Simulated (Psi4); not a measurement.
**UB3LYP/6-31G(d) (Cartesian functions) run of NH2 (SMILES [NH2])**

What is the vertical ionisation energy of NH2 at UB3LYP/6-31G* (Cartesian functions)? 

The results are computed with Psi4 1.11.

### Step 1. The structure to begin with

The species is NH2 (3 atoms), meant as a doublet with charge 0. SMILES: `[NH2]`. The coordinates come from a PBE0-D4/def2-TZVP relaxation.

Bond lengths: N1–H2 1.027 Å, N1–H3 1.027 Å. Angles: H2–N1–H3 103.1°.

### Step 2. A single-point energy at UB3LYP/6-31G(d) (Cartesian functions)

File job.inp:

```
memory 2200 MB

molecule {
  0 2
  N      0.337090    -0.200010     0.166180
  H      0.130750     0.805920     0.159430
  H     -0.467840    -0.605900    -0.325600
  symmetry c1
  no_reorient
  no_com
}

set globals {
  basis                6-31G*
  reference            uks
  puream               false
  e_convergence        1e-09
  d_convergence        1e-08
  scf_type             pk
  dft_radial_points    99
  dft_spherical_points 590
  maxiter              100
}

result, w = energy("b3lyp", return_wfn=True)
oeprop(w, "QUADRUPOLE", "WIBERG_LOWDIN_INDICES", "DIPOLE", title="B3LYP")
print_variables()
```

Run with:

```sh
$ psi4 -n 1 job.inp job.out
```

job.out, shortened:

```text
[...]
  Running in c1 symmetry.
[...]
  Nuclear repulsion =    7.543471872528530
[...]
  Multiplicity = 2
[...]
  Nalpha       = 5
  Nbeta        = 4
[...]
    Number of basis functions: 19
[...]
   @UKS iter   1:   -55.78103366758805   -3.25403e-01   2.32860e-02 ADIIS/DIIS
[...]
   @UKS iter  10:   -55.87252968908624   -6.39488e-14   1.25652e-09 DIIS
[...]
   @S^2 Observed:                7.527567466E-01
[...]
    Orbital Energies [Eh]
    ---------------------
    Alpha Occupied:
       1A    -14.359374     2A     -0.853709     3A     -0.471598
       4A     -0.319347     5A     -0.309147
    Alpha Virtual:
       6A      0.078938     7A      0.151882     8A      0.652890
       9A      0.680216    10A      0.709730    11A      0.830156
      12A      0.887860    13A      0.999074    14A      1.652551
      15A      1.674362    16A      1.680621    17A      2.086369
      18A      2.381952    19A      3.510369
    Beta Occupied:
[...]
  @UKS Final Energy:   -55.87252968908624
   => Energetics <=
    Nuclear Repulsion Energy =              7.5434718725285297
    One-Electron Energy =                 -90.2051376936330485
    Two-Electron Energy =                  32.9338673808256388
    DFT Exchange-Correlation Energy =      -6.1447312488073536
    Empirical Dispersion Energy =           0.0000000000000000
    VV10 Nonlocal Energy =                  0.0000000000000000
    Total Energy =                        -55.8725296890862353
[...]
 Multipole Moments:
 ------------------------------------------------------------------------------------
     Multipole            Electronic (a.u.)      Nuclear  (a.u.)        Total (a.u.)
 ------------------------------------------------------------------------------------
 L = 1.  Multiply by 2.5417464519 to convert [e a0] to [Debye]
 Dipole X            :         -4.4483176            3.8220467           -0.6262709
 Dipole Y            :          2.6393618           -2.2677658            0.3715960
 Dipole Z            :         -2.1929628            1.8842270           -0.3087358
 Magnitude           :                                                    0.7909593
 L = 2.  Multiply by 1.3450342976 to convert [e a0^2] to [Debye ang]
 Quadrupole XX       :         -9.4186442            3.6831159           -5.7355282
 Quadrupole XY       :          1.0770397           -0.2967958            0.7802438
[...]
```

Wall time 14 s (1 thread of Intel Xeon at 2.50GHz (Skylake/Cascade Lake), shared host); peak memory 0.3 GiB.

### Step 3. The singlet cation, same level

File run_ase.py:

```python
import numpy as np
from ase.calculators.psi4 import Psi4
from ase import Atoms

mol = Atoms(['N', 'H', 'H'], positions=[
    [0.337090, -0.200010, 0.166180],
    [0.130750, 0.805920, 0.159430],
    [-0.467840, -0.605900, -0.325600],
])
calc = Psi4(atoms=mol, method='b3lyp', basis='6-31G*', memory='2200MB', num_threads=1, charge=1, multiplicity=1, label='h2n', reference='rks')
calc.psi4.set_options({'puream': False, 'e_convergence': 1e-09, 'd_convergence': 1e-08, 'scf_type': 'pk', 'dft_radial_points': 99, 'dft_spherical_points': 590})
mol.calc = calc

print(f'energy: {mol.get_potential_energy():.6f} eV')
```

Run with:

```sh
$ python run_ase.py
```

h2n.dat, shortened:

```text
[...]
  Running in c1 symmetry.
[...]
  Nuclear repulsion =    7.543471872528530
[...]
  Multiplicity = 1
[...]
  Nalpha       = 4
  Nbeta        = 4
[...]
    Number of basis functions: 19
[...]
   @RKS iter   1:   -55.40377291389697    5.18575e-02   4.95656e-03 DIIS/ADIIS
[...]
   @RKS iter   7:   -55.40836486452029   -5.70566e-12   5.78351e-09 DIIS
[...]
    Orbital Energies [Eh]
    ---------------------
    Doubly Occupied:
       1A    -14.895272     2A     -1.288359     3A     -0.905299
       4A     -0.754083
[...]
  @RKS Final Energy:   -55.40836486452029
   => Energetics <=
    Nuclear Repulsion Energy =              7.5434718725285297
    One-Electron Energy =                 -86.0141244014774315
    Two-Electron Energy =                  28.8975394493755289
    DFT Exchange-Correlation Energy =      -5.8352517849469034
    Empirical Dispersion Energy =           0.0000000000000000
    VV10 Nonlocal Energy =                  0.0000000000000000
    Total Energy =                        -55.4083648645202800
[...]
 Multipole Moments:
 ------------------------------------------------------------------------------------
     Multipole            Electronic (a.u.)      Nuclear  (a.u.)        Total (a.u.)
 ------------------------------------------------------------------------------------
 L = 1.  Multiply by 2.5417464519 to convert [e a0] to [Debye]
 Dipole X            :          0.0569266           -0.8289275           -0.7720009
 Dipole Y            :         -0.0337784            0.4918466            0.4580682
 Dipole Z            :          0.0280633           -0.4086399           -0.3805766
 Magnitude           :                                                    0.9750131
[...]
```

Standard output:

```text
energy: -1507.738405 eV
```

It took 9.3 s on 1 thread of Intel Xeon at 2.50GHz (Skylake/Cascade Lake), shared host; peak memory 0.31 GiB.

### Step 4. What came out

At UB3LYP/6-31G* (Cartesian functions):

| quantity | value |
| --- | --- |
| doublet NH2: total energy | -55.87253 Eh |
| doublet NH2: dipole moment | 2.01 D |
| doublet NH2: HOMO energy (highest over α and β) | -8.01 eV |
| doublet NH2: LUMO energy (lowest over α and β) | -2.66 eV |
| doublet NH2: ⟨S²⟩ | 0.753 |
| singlet cation: total energy | -55.40836 Eh |
| singlet cation: HOMO energy | -20.52 eV |
| singlet cation: LUMO energy | -16.73 eV |
| singlet cation: HOMO–LUMO gap | 3.79 eV |
| vertical ionisation energy (to the singlet cation) | 12.631 eV |

In words: Removing an electron at fixed nuclei costs 12.63 eV (291 kcal/mol). Only the singlet of the ionised species was computed; a triplet could lie lower.
